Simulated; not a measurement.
Wurtzite InN: elastic constant C11 by level of theory

No measured value is used here.

| level (code) | value (GPa) | cell (Å³/atom) |
|---|---|---|
| LDA | 230 | 15.05 |
| PBE | 200 | 16.06 |
| PBEsol | 215 | 15.47 |

LDA, PBE, PBEsol: the solid has no gap at this level, though real InN is a semiconductor. Each level is taken at its own relaxed cell. The program's density-functional and Hartree–Fock values are scalar-relativistic unless marked +SOC, with PAW data made under PBE.

The program is a first-principles code.
